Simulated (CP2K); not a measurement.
# MNDO run of C3H4ClO (SMILES C=C(Cl)[CH]O), part 2 of 2

CP2K 2026.2.

## 3. The distorted shape

calc.py reads:

```python
import numpy as np
from ase import Atoms
from ase.calculators.cp2k import CP2K

atoms = Atoms(['C', 'C', 'Cl', 'C', 'O', 'H', 'H', 'H', 'H'],
              positions=[(-0.311496, 0.887038, 1.265618),
                         (0.161354, 0.718888, -0.001502),
                         (0.805984, 2.093028, -0.854402),
                         (0.188824, -0.467172, -0.719472),
                         (-0.286636, -1.611672, -0.164842),
                         (-0.296986, 1.842818, 1.751058),
                         (-0.708846, 0.039408, 1.790968),
                         (0.583864, -0.500172, -1.722752),
                         (-0.199480, -2.416580, -0.847800)])
atoms.set_cell([17.5, 20.5, 19.5])
atoms.center()
template = """
&FORCE_EVAL
    METHOD QS
    &DFT
        MULTIPLICITY 2
        UNRESTRICTED_KOHN_SHAM T
        &QS
            METHOD MNDO
            EPS_DEFAULT 1.0E-10
            &SE
                &COULOMB
                    CUTOFF [angstrom] 50
                    RC_RANGE [angstrom] 0
                &END COULOMB
                &EXCHANGE
                    CUTOFF [angstrom] 50
                    RC_RANGE [angstrom] 0
                &END EXCHANGE
            &END SE
        &END QS
        ! no periodic images
        &POISSON
            PERIODIC NONE
            POISSON_SOLVER ANALYTIC
        &END POISSON
        ! SCF settings
        &SCF
            SCF_GUESS ATOMIC
            EPS_SCF 1.0E-07
            MAX_SCF 30
            &OT
                MINIMIZER DIIS
                PRECONDITIONER FULL_SINGLE_INVERSE
            &END OT
            &OUTER_SCF
                EPS_SCF 1.0E-07
                MAX_SCF 10
            &END OUTER_SCF
        &END SCF
        &PRINT
            &MOMENTS
                PERIODIC F
                REFERENCE COM
                MAX_MOMENT 1
            &END MOMENTS
            &MO_CUBES
                NLUMO 1
                NHOMO -1
                WRITE_CUBE F
            &END MO_CUBES
            &HIRSHFELD OFF
            &END HIRSHFELD
        &END PRINT
    &END DFT
    ! structure
    &SUBSYS
    &END SUBSYS
&END FORCE_EVAL
"""
calculator = CP2K(command="cp2k.psmp -s", label="calc", inp=template, basis_set=None, basis_set_file=None, potential_file=None, pseudo_potential=None, xc=None, cutoff=None, max_scf=None, charge=None, uks=False,
            force_eval_method=None, print_level="LOW", poisson_solver=None, stress_tensor=False)
atoms.calc = calculator
print("E / eV:", round(atoms.get_potential_energy(), 6))
forces = atoms.get_forces()
print(np.array2string(forces, precision=5, suppress_small=True))
print("largest force / (eV/A): %.4f" % np.linalg.norm(forces, axis=1).max())
```

Command:

```
$ OMP_NUM_THREADS=1 python calc.py
```

What it wrote:

```text
E / eV: -1116.324823
[[-0.27777  0.34805  0.88476]
 [ 0.21266  0.55343 -0.22786]
 [ 0.31622  0.76188 -0.36646]
 [-0.31156 -2.23697 -0.46662]
 [ 0.63623 -3.06427 -3.36922]
 [-0.1087   0.41536  0.49767]
 [-0.32592 -0.19355  0.70473]
 [ 0.21647 -0.19399 -0.64047]
 [-0.35764  3.61007  2.98346]]
largest force / (eV/A): 4.6970
```

calc.out:

```text
CP2K| version string:                                       CP2K version 2026.2
 CP2K| Input file name                                                  calc.inp

 GLOBAL| Basis set file name                                           BASIS_SET
 GLOBAL| Potential file name                                           POTENTIAL
 GLOBAL| Coordinate file name                                      __STD_INPUT__
 GLOBAL| Method name                                                        CP2K
 GLOBAL| Project name                                                       calc
 GLOBAL| Run type                                                   ENERGY_FORCE
 GLOBAL| FFT library                                                       FFTW3
 GLOBAL| Diagonalization library                                       ScaLAPACK
 GLOBAL| Global print level                                                  LOW
 GLOBAL| Total number of message passing processes                             1
 GLOBAL| Number of threads for this process                                    1
 GLOBAL| CPU model name           Intel(R) Xeon(R) Platinum 8259CL CPU @ 2.50GHz

 GENERATE|  Preliminary Number of Bonds generated:                             0
 GENERATE|  Achieved consistency in connectivity generation.

 *** WARNING in qs_kind_types.F:2264 :: Information provided in the input ***
 *** file regarding BASIS for KIND <C> will be ignored!                   ***

 *** WARNING in qs_kind_types.F:2264 :: Information provided in the input ***
 *** file regarding BASIS for KIND <Cl> will be ignored!                  ***

 *** WARNING in qs_kind_types.F:2264 :: Information provided in the input ***
 *** file regarding BASIS for KIND <O> will be ignored!                   ***

 *** WARNING in qs_kind_types.F:2264 :: Information provided in the input ***
 *** file regarding BASIS for KIND <H> will be ignored!                   ***

                                   2008 - 2015

 SEMIEMPIRICAL|                             Coulomb Integral cutoff/taper values
 SEMIEMPIRICAL| Cutoff [a.u.]                                             94.486
 SEMIEMPIRICAL| Taper  [a.u.]                                             94.486
 SEMIEMPIRICAL| Range  [a.u.]                                              0.000

 SEMIEMPIRICAL|                            Exchange Integral cutoff/taper values
 SEMIEMPIRICAL| Cutoff [a.u.]                                             94.486
 SEMIEMPIRICAL| Taper  [a.u.]                                             94.486
 SEMIEMPIRICAL| Range  [a.u.]                                              0.000

 TOTAL NUMBERS AND MAXIMUM NUMBERS

  Total number of            - Atomic kinds:                                   4
                             - Atoms:                                          9
                             - Shell sets:                                    14
                             - Shells:                                        14
                             - Primitive Cartesian functions:                 84
                             - Cartesian basis functions:                     24
                             - Spherical basis functions:                     24

  Maximum angular momentum of the orbital basis functions:                     1

 SCF PARAMETERS         Density guess:                                    ATOMIC
                        --------------------------------------------------------
                        max_scf:                                              30
                        max_scf_history:                                       0
                        max_diis:                                              4
                        --------------------------------------------------------
                        eps_scf:                                        1.00E-07
                        eps_scf_history:                                0.00E+00
                        eps_diis:                                       0.00E+00
                        eps_eigval:                                     1.00E-05
                        --------------------------------------------------------
                        level_shift [a.u.]:                             0.000000
                        --------------------------------------------------------
                        Outer loop SCF in use
                        No variables optimised in outer loop
                        eps_scf                                         1.00E-07
                        max_scf                                               10
                        No outer loop optimization
                        step_size                                       5.00E-01

 Extrapolation method: initial_guess

 Spin 1

 Number of electrons:                                                         15
 Number of occupied orbitals:                                                 15
 Number of molecular orbitals:                                                15

 Spin 2

 Number of electrons:                                                         14
 Number of occupied orbitals:                                                 14
 Number of molecular orbitals:                                                14

 Number of orbital functions:                                                 24
 Number of independent orbital functions:                                     24

 SCF WAVEFUNCTION OPTIMIZATION

  ----------------------------------- OT ---------------------------------------
  Minimizer      : DIIS                : direct inversion
                                         in the iterative subspace
                                         using   7 DIIS vectors
                                         safer DIIS on
  Preconditioner : FULL_SINGLE_INVERSE : inversion of
                                         H + eS - 2*(Sc)(c^T*H*c+const)(Sc)^T
  Precond_solver : DEFAULT
  stepsize       :    0.08000000                  energy_gap     :    0.08000000
  eps_taylor     :   0.10000E-15                  max_taylor     :             4
  ----------------------------------- OT ---------------------------------------

  Step     Update method      Time    Convergence         Total energy    Change
  ------------------------------------------------------------------------------
     1 OT DIIS     0.80E-01    0.1     0.14712236       -35.2418471867 -3.52E+01
     2 OT DIIS     0.80E-01    0.0     0.13881800       -36.4320281863 -1.19E+00
     3 OT DIIS     0.80E-01    0.0     0.10402340       -37.4387394749 -1.01E+00
     4 OT DIIS     0.80E-01    0.0     0.13609550       -37.3856859056  5.31E-02
     5 OT DIIS     0.80E-01    0.0     0.13385968       -37.5167172829 -1.31E-01
     6 OT DIIS     0.80E-01    0.0     0.10202641       -38.3215591922 -8.05E-01
[... 22 lines of this table left out ...]
    29 OT DIIS     0.80E-01    0.0     0.00253506       -41.0011258120 -5.13E-03
    30 OT DIIS     0.80E-01    0.0     0.00228015       -41.0031996211 -2.07E-03

  Leaving inner SCF loop after reaching    30 steps.

  Core-core repulsion energy [eV]:                           2044.23356956809357
  Core Hamiltonian energy [eV]:                             -1801.72884371909436
  Two-electron integral energy [eV]:                        -2716.51706016975731
  Electronic energy [eV]:                                   -3159.98737380397279

  Total energy [eV]:                                        -1115.75380423587967

  Atomic reference energy [eV]:                              1115.22184184136836
  Heat of formation [kcal/mol]:                               -12.26734521533744

  outer SCF iter =    1 RMS gradient =   0.23E-02 energy =        -41.0031996211

  ----------------------------------- OT ---------------------------------------
  Minimizer      : DIIS                : direct inversion
                                         in the iterative subspace
                                         using   7 DIIS vectors
                                         safer DIIS on
  Preconditioner : FULL_SINGLE_INVERSE : inversion of
                                         H + eS - 2*(Sc)(c^T*H*c+const)(Sc)^T
  Precond_solver : DEFAULT
  stepsize       :    0.08000000                  energy_gap     :    0.08000000
  eps_taylor     :   0.10000E-15                  max_taylor     :             4
  ----------------------------------- OT ---------------------------------------

  Step     Update method      Time    Convergence         Total energy    Change
  ------------------------------------------------------------------------------
     1 OT DIIS     0.80E-01    0.1     0.00527350       -41.0052231981 -2.02E-03
     2 OT DIIS     0.80E-01    0.0     0.00471407       -41.0066861122 -1.46E-03
     3 OT DIIS     0.80E-01    0.0     0.00301384       -41.0117143323 -5.03E-03
     4 OT DIIS     0.80E-01    0.0     0.00220260       -41.0146201782 -2.91E-03
     5 OT DIIS     0.80E-01    0.0     0.00189858       -41.0162306288 -1.61E-03
     6 OT DIIS     0.80E-01    0.0     0.00179629       -41.0170575136 -8.27E-04
[... 22 lines of this table left out ...]
    29 OT DIIS     0.80E-01    0.0     0.00000170       -41.0241841907 -6.58E-10
    30 OT DIIS     0.80E-01    0.0     0.00000120       -41.0241841912 -5.54E-10

  Leaving inner SCF loop after reaching    30 steps.

  Core-core repulsion energy [eV]:                           2044.23356956809357
  Core Hamiltonian energy [eV]:                             -1803.64769971105102
  Two-electron integral energy [eV]:                        -2713.82138657402129
  Electronic energy [eV]:                                   -3160.55839299806166

  Total energy [eV]:                                        -1116.32482342996809

  Atomic reference energy [eV]:                              1115.22184184136836
  Heat of formation [kcal/mol]:                               -25.43536169684780

  outer SCF iter =    2 RMS gradient =   0.12E-05 energy =        -41.0241841912

  ----------------------------------- OT ---------------------------------------
  Minimizer      : DIIS                : direct inversion
                                         in the iterative subspace
                                         using   7 DIIS vectors
                                         safer DIIS on
  Preconditioner : FULL_SINGLE_INVERSE : inversion of
                                         H + eS - 2*(Sc)(c^T*H*c+const)(Sc)^T
  Precond_solver : DEFAULT
  stepsize       :    0.08000000                  energy_gap     :    0.08000000
  eps_taylor     :   0.10000E-15                  max_taylor     :             4
  ----------------------------------- OT ---------------------------------------

  Step     Update method      Time    Convergence         Total energy    Change
  ------------------------------------------------------------------------------
     1 OT DIIS     0.80E-01    0.1     0.00000060       -41.0241841919 -6.58E-10
     2 OT DIIS     0.80E-01    0.0     0.00000054       -41.0241841919 -1.90E-11
     3 OT DIIS     0.80E-01    0.0     0.00000036       -41.0241841920 -7.31E-11
     4 OT DIIS     0.80E-01    0.0     0.00000022       -41.0241841920 -5.36E-11
     5 OT DIIS     0.80E-01    0.0     0.00000011       -41.0241841921 -2.00E-11
     6 OT DIIS     0.80E-01    0.0     0.00000005       -41.0241841921 -3.42E-12

  *** SCF run converged in     6 steps ***

  Core-core repulsion energy [eV]:                           2044.23356956809357
  Core Hamiltonian energy [eV]:                             -1803.64770248681702
  Two-electron integral energy [eV]:                        -2713.82138106751290
  Electronic energy [eV]:                                   -3160.55839302057348

  Total energy [eV]:                                        -1116.32482345248013

  Atomic reference energy [eV]:                              1115.22184184136836
  Heat of formation [kcal/mol]:                               -25.43536221598583

  outer SCF iter =    3 RMS gradient =   0.48E-07 energy =        -41.0241841921
  outer SCF loop converged in   3 iterations or   66 steps

 SE_DIPOLE| Dipole type                                             non-periodic
 SE_DIPOLE| Moment [a.u.]           0.05127492       0.71544469       0.27974678
 SE_DIPOLE| Moment [Debye]          0.13032784       1.81847885       0.71104533
 SE_DIPOLE| Derivative [a.u.]       0.00000000       0.00000000       0.00000000

 *** WARNING in qs_scf_post_se.F:140 :: Printing of MO cube files not ***
 *** implemented for Semi-Empirical method.                           ***

 ENERGY| Total FORCE_EVAL ( QS ) energy [hartree]            -41.024184192070400

 -------------------------------------------------------------------------------
 -                                                                             -
 -                                T I M I N G                                  -
 -                                                                             -
 -------------------------------------------------------------------------------
 SUBROUTINE                       CALLS  ASD         SELF TIME        TOTAL TIME
                                MAXIMUM       AVERAGE  MAXIMUM  AVERAGE  MAXIMUM
 CP2K                                 1  1.0    0.082    0.082    2.538    2.538
 qs_forces                            1  2.0    0.000    0.000    2.431    2.431
 qs_energies                          1  3.0    0.000    0.000    2.420    2.420
 scf_env_do_scf                       1  4.0    0.000    0.000    2.411    2.411
 scf_env_do_scf_inner_loop           66  5.0    0.005    0.005    2.329    2.329
 qs_scf_new_mos                      66  6.0    0.001    0.001    2.152    2.152
 qs_scf_loop_do_ot                   66  7.0    0.001    0.001    2.151    2.151
 ot_scf_mini                         66  8.0    0.002    0.002    2.056    2.056
 dbcsr_multiply_generic            2723 11.2    0.109    0.109    1.892    1.892
 ot_mini                             66  9.0    0.001    0.001    1.377    1.377
 qs_ot_get_derivative               132 10.0    0.002    0.002    1.178    1.178
 make_m2s                          5446 12.2    0.060    0.060    0.935    0.935
 qs_ot_get_derivative_diag          107 11.0    0.004    0.004    0.770    0.770
 make_images                       5446 13.2    0.123    0.123    0.579    0.579
 qs_ot_get_p                        138  8.9    0.001    0.001    0.491    0.491
 -------------------------------------------------------------------------------

 -------------------------------------------------------------------------------
```

It took 5.1 s on 1 thread of Intel Xeon Platinum 8259CL at 2.50GHz (Skylake/Cascade Lake), shared host; peak memory 0.19 GiB.

## 4. Summary of results

The summary covers parts 1 to 2.

At MNDO:

| quantity | value |
| --- | --- |
| first shape: total energy | -41.03445 Eh |
| first shape: dipole moment | 1.84 D |
| first shape: heat of formation | -31.9 kcal/mol |
| distorted shape: total energy | -41.02418 Eh |
| distorted shape: dipole moment | 1.96 D |
| distorted shape: heat of formation | -25.4 kcal/mol |
| energy change with the O5–H9 bond stretched from 0.963 to 1.059 Å | 0.279 eV |

In words: With the O5–H9 bond stretched from 0.963 to 1.059 Å the energy rises by 0.28 eV (6.4 kcal/mol). The first shape isn't relaxed at this level, so the change isn't measured from a minimum.
